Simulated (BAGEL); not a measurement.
# CH3AlO (SMILES [CH3][Al]=[O]) at 4 levels

We compute a comparison of 4 runs (B3LYP/6-31G*, B3LYP/aug-cc-pVDZ, PBE0/aug-cc-pVDZ, RI-MP2/aug-cc-pVDZ) of CH3AlO. 

Program for the calculation: BAGEL 1.2.2.

## Step 1: The structure to begin with

CH3AlO: 6 atoms, total charge 0, spin state singlet. SMILES: `[CH3][Al]=[O]`. Geometry: relaxed at PBE0-D4/def2-TZVP.

Bond lengths: C1–Al2 1.935 Å, Al2–O3 1.596 Å, C1–H4 1.092 Å, C1–H5 1.092 Å, C1–H6 1.092 Å. Angles: C1–Al2–O3 180.0°, Al2–C1–H4 110.5°, Al2–C1–H5 110.5°, Al2–C1–H6 110.5°, H4–C1–H5 108.4°, H4–C1–H6 108.4°, H5–C1–H6 108.4°.

## Step 2: The energy at B3LYP/6-31G(d) (density fitting with qzvpp-jkfit, spherical functions) (run 1)

Contents of dft.json:

```json
{ "bagel": [

{
  "title": "molecule",
  "basis": "6-31gs.json",
  "df_basis": "qzvpp-jkfit",
  "angstrom": true,
  "geometry": [
    { "atom": "C", "xyz": [      -0.412500,       0.498200,      -0.315400 ] },
    { "atom": "Al", "xyz": [       0.696700,      -0.841400,       0.532500 ] },
    { "atom": "O", "xyz": [       1.611700,      -1.946300,       1.232100 ] },
    { "atom": "H", "xyz": [       0.065200,       1.479100,      -0.263900 ] },
    { "atom": "H", "xyz": [      -1.383600,       0.560900,       0.180800 ] },
    { "atom": "H", "xyz": [      -0.577400,       0.249400,      -1.366100 ] }
  ]
},

{ "title": "ks", "xc_func": "b3lyp" },

{ "title": "print", "file": "orbitals.molden", "orbitals": true }

]}
```

The basis set 6-31G* is read from a file made from the Basis Set Exchange's data (not shown).

On the command line:

```sh
$ BAGEL_NUM_THREADS=1 BAGEL dft.json > dft.out
```

The log of the run:

```text
* using 1 threads per process

  ===============================================================
  ===============================================================

  *** Geometry ***

  { "atom" : "C", "xyz" : [     -0.779512,      0.941462,     -0.596020 ] },
  { "atom" : "Al", "xyz" : [      1.316572,     -1.590016,      1.006279 ] },
  { "atom" : "O", "xyz" : [      3.045672,     -3.677974,      2.328332 ] },
  { "atom" : "H", "xyz" : [      0.123210,      2.795094,     -0.498699 ] },
  { "atom" : "H", "xyz" : [     -2.614625,      1.059947,      0.341662 ] },
  { "atom" : "H", "xyz" : [     -1.091128,      0.471298,     -2.581555 ] },

  Number of auxiliary basis functions:      334

  Since a DF basis is specified, we compute 2- and 3-index integrals:
    o Being stored without compression. Storage requirement is 0.007 GB

  Number of basis functions:       52
  Number of electrons      :       30

    * METHOD: MOLECULE                             0.07

  *** Kohn-Sham DFT ***

    * Removing 9400 points whose weight is below 1.00e-10
    * Grid points: 80036

  === Nuclear Repulsion ===
    83.9095531779

       - DIIS with orbital gradients will be used.

  === KS iteration (b3lyp / 6-31gs.json) ===
      0       -341.48810737          0.14190177           0.10
      1       -330.62490465          0.12419641           0.09
      2       -317.51659927          0.20728685           0.09
      3       -338.46424176          0.17606722           0.09
      4       -344.35686353          0.16437222           0.09
      5       -345.29828441          0.16718055           0.09
      6       -345.27552162          0.16728826           0.09
      7       -320.01448077          0.16030390           0.09
      8       -343.49978634          0.17860099           0.09
      9       -348.08842783          0.17241708           0.09
     10       -346.78771512          0.17963528           0.09
     11       -356.65203967          0.05781287           0.09
     12       -356.38132097          0.07419799           0.10
     13       -357.05413381          0.05422975           0.09
     14       -357.53077253          0.01222364           0.09
     15       -357.55203256          0.00543926           0.09
     16       -357.55640263          0.00242748           0.09
     17       -357.55747148          0.00036439           0.09
     18       -357.55749842          0.00002234           0.09
     19       -357.55749852          0.00000142           0.09
     20       -357.55749852          0.00000032           0.09
     21       -357.55749852          0.00000004           0.09
     22       -357.55749852          0.00000001           0.09
    * SCF iteration converged.

    * Permanent dipole moment:
           (    1.180512,    -1.425471,     0.902590) a.u.

    * METHOD: KS                                   2.30

    * METHOD: PRINT                                0.01

  ===============================================================
```

It took 2.5 s on 1 thread of Arm Neoverse V2, shared host; peak memory 0.22 GiB.

## Step 3: The energy at B3LYP/aug-cc-pVDZ (density fitting with qzvpp-jkfit) (run 2)

Contents of dft.json:

```json
{ "bagel": [

{
  "title": "molecule",
  "basis": "aug-cc-pvdz.json",
  "df_basis": "qzvpp-jkfit",
  "angstrom": true,
  "geometry": [
    { "atom": "C", "xyz": [   -0.412500,    0.498200,   -0.315400 ] },
    { "atom": "Al", "xyz": [    0.696700,   -0.841400,    0.532500 ] },
    { "atom": "O", "xyz": [    1.611700,   -1.946300,    1.232100 ] },
    { "atom": "H", "xyz": [    0.065200,    1.479100,   -0.263900 ] },
    { "atom": "H", "xyz": [   -1.383600,    0.560900,    0.180800 ] },
    { "atom": "H", "xyz": [   -0.577400,    0.249400,   -1.366100 ] }
  ]
},
{ "title": "ks", "xc_func": "b3lyp" },
{ "title": "print", "file": "orbitals.molden", "orbitals": true }

]}
```

The basis set aug-cc-pVDZ is read from a file made from the Basis Set Exchange's data (not shown).

On the command line:

```sh
$ BAGEL_NUM_THREADS=1 BAGEL dft.json > dft.out
```

The log of the run:

```text
* using 1 threads per process

  ===============================================================
  ===============================================================

  *** Geometry ***

  { "atom" : "C", "xyz" : [     -0.779512,      0.941462,     -0.596020 ] },
  { "atom" : "Al", "xyz" : [      1.316572,     -1.590016,      1.006279 ] },
  { "atom" : "O", "xyz" : [      3.045672,     -3.677974,      2.328332 ] },
  { "atom" : "H", "xyz" : [      0.123210,      2.795094,     -0.498699 ] },
  { "atom" : "H", "xyz" : [     -2.614625,      1.059947,      0.341662 ] },
  { "atom" : "H", "xyz" : [     -1.091128,      0.471298,     -2.581555 ] },

  Number of auxiliary basis functions:      334

  Since a DF basis is specified, we compute 2- and 3-index integrals:
    o Being stored without compression. Storage requirement is 0.027 GB

  Number of basis functions:      100
  Number of electrons      :       30

    * METHOD: MOLECULE                             0.09

  *** Kohn-Sham DFT ***

    * Removing 9400 points whose weight is below 1.00e-10
    * Grid points: 80036

  === Nuclear Repulsion ===
    83.9095531779

       - DIIS with orbital gradients will be used.

  === KS iteration (b3lyp / aug-cc-pvdz.json) ===
      0       -339.98433756          0.07549965           0.17
      1       -328.49352851          0.12171691           0.18
      2       -316.29332884          0.14970466           0.18
      3       -351.40727818          0.10329030           0.18
      4       -356.67492504          0.03847135           0.18
      5       -356.43455115          0.04940151           0.18
      6       -357.34792465          0.02042429           0.18
      7       -357.36454598          0.02262143           0.18
      8       -357.53848491          0.01046937           0.18
      9       -357.59307267          0.00081033           0.18
     10       -357.59340016          0.00022117           0.18
     11       -357.59342774          0.00003241           0.18
     12       -357.59342820          0.00001193           0.18
     13       -357.59342827          0.00000099           0.18
     14       -357.59342827          0.00000034           0.18
     15       -357.59342827          0.00000004           0.18
     16       -357.59342827          0.00000001           0.18
    * SCF iteration converged.

    * Permanent dipole moment:
           (    1.320548,    -1.594574,     1.009670) a.u.

    * METHOD: KS                                   3.25

    * METHOD: PRINT                                0.02

  ===============================================================
```

Wall time 3.6 s (1 thread of Arm Neoverse V2, shared host); peak memory 0.37 GiB.

Run 3 isn't shown in full; the table further down has it.

## Step 4: The energy at RI-MP2/aug-cc-pVDZ (density fitting with qzvpp-jkfit) (run 4)

Contents of calc.json:

```json
{ "bagel": [

{
  "title": "molecule",
  "basis": "aug-cc-pvdz.json",
  "df_basis": "qzvpp-jkfit",
  "angstrom": true,
  "geometry": [
    { "atom": "C", "xyz": [      -0.412500,       0.498200,      -0.315400 ] },
    { "atom": "Al", "xyz": [       0.696700,      -0.841400,       0.532500 ] },
    { "atom": "O", "xyz": [       1.611700,      -1.946300,       1.232100 ] },
    { "atom": "H", "xyz": [       0.065200,       1.479100,      -0.263900 ] },
    { "atom": "H", "xyz": [      -1.383600,       0.560900,       0.180800 ] },
    { "atom": "H", "xyz": [      -0.577400,       0.249400,      -1.366100 ] }
  ]
},

{
  "title": "hf"
},

{
  "title": "mp2",
  "ncore": 7
}

]}
```

The basis set aug-cc-pVDZ is read from a file made from the Basis Set Exchange's data (not shown).

On the command line:

```sh
$ BAGEL_NUM_THREADS=1 BAGEL calc.json > calc.out
```

The log of the run:

```text
* using 1 threads per process

  ===============================================================
  ===============================================================

  *** Geometry ***

  { "atom" : "C", "xyz" : [     -0.779512,      0.941462,     -0.596020 ] },
  { "atom" : "Al", "xyz" : [      1.316572,     -1.590016,      1.006279 ] },
  { "atom" : "O", "xyz" : [      3.045672,     -3.677974,      2.328332 ] },
  { "atom" : "H", "xyz" : [      0.123210,      2.795094,     -0.498699 ] },
  { "atom" : "H", "xyz" : [     -2.614625,      1.059947,      0.341662 ] },
  { "atom" : "H", "xyz" : [     -1.091128,      0.471298,     -2.581555 ] },

  Number of auxiliary basis functions:      334

  Since a DF basis is specified, we compute 2- and 3-index integrals:
    o Being stored without compression. Storage requirement is 0.027 GB

  Number of basis functions:      100
  Number of electrons      :       30

    * METHOD: MOLECULE                             0.09

  *** RHF ***

  === Nuclear Repulsion ===
    83.9095531779

      * DIIS with orbital gradients will be used.

  === RHF iteration (aug-cc-pvdz.json) ===
      0       -355.92102181          0.02435939           0.02
      1       -355.78770245          0.03589514           0.02
      2       -356.37587500          0.00464269           0.02
      3       -356.38319169          0.00160310           0.02
      4       -356.38483191          0.00046740           0.02
      5       -356.38502256          0.00009911           0.02
      6       -356.38504091          0.00004759           0.02
      7       -356.38504634          0.00001330           0.02
      8       -356.38504668          0.00000419           0.02
      9       -356.38504670          0.00000158           0.02
     10       -356.38504671          0.00000032           0.02
     11       -356.38504671          0.00000021           0.02
     12       -356.38504671          0.00000004           0.02
     13       -356.38504671          0.00000002           0.02
     14       -356.38504671          0.00000001           0.02
    * SCF iteration converged.

    * Permanent dipole moment:
           (    1.524469,    -1.840802,     1.165609) a.u.

    * METHOD: HF                                   0.44

  *** RHF ***

  === Nuclear Repulsion ===
    83.9095531779

      * DIIS with orbital gradients will be used.

  === RHF iteration (aug-cc-pvdz.json) ===
      0       -356.38504671          0.00000000           0.02
    * SCF iteration converged.

    * Permanent dipole moment:
           (    1.524469,    -1.840802,     1.165609) a.u.

  === DF-MP2 calculation ===

    * freezing 7 orbitals
    * 3-index integral transformation done
    * assembly done

      MP2 correlation energy:   -0.4321024950      0.02

      MP2 total energy:       -356.8171492012

    * METHOD: MP2                                  0.07

  ===============================================================
```

Wall time 0.74 s (1 thread of Arm Neoverse V2, shared host).

## Step 5: The series

| run | level | frozen core orbitals | energy (Eh) | dipole moment (D) | HOMO energy (eV) | LUMO energy (eV) | wall time |
| --- | --- | --- | --- | --- | --- | --- | --- |
| 1 | B3LYP/6-31G* (density fitting with qzvpp-jkfit, spherical functions) | – | -357.557499 | 5.23 | -6.86 | -1.58 | 2.5 s |
| 2 | B3LYP/aug-cc-pVDZ (density fitting with qzvpp-jkfit) | – | -357.593428 | 5.85 | -7.07 | -1.88 | 3.6 s |
| 3 | PBE0/aug-cc-pVDZ (density fitting with qzvpp-jkfit) | – | -357.321227 | 5.92 | -7.30 | -1.62 | 3.6 s |
| 4 | RI-MP2/aug-cc-pVDZ (density fitting with qzvpp-jkfit) | 7 | -356.817149 | – | – | – | 0.74 s |

## Step 6: What came out

| quantity | value |
| --- | --- |
| run 4: total energy | -356.81715 Eh |
| run 4: correlation energy (7 core orbitals frozen) | -432.1 mEh |

**Reading.** Over runs 1, 2, 3 the dipole moment (its size) runs from 5.23 D (B3LYP/6-31G*) to 5.92 D (PBE0/aug-cc-pVDZ). The two ends differ in method and basis. Over runs 1, 2, 3 the HOMO–LUMO gap runs from 5.19 eV (B3LYP/aug-cc-pVDZ) to 5.68 eV (PBE0/aug-cc-pVDZ). Totals of different functionals can't be ranked against each other. All runs together took 10 s, the longest 3.6 s.
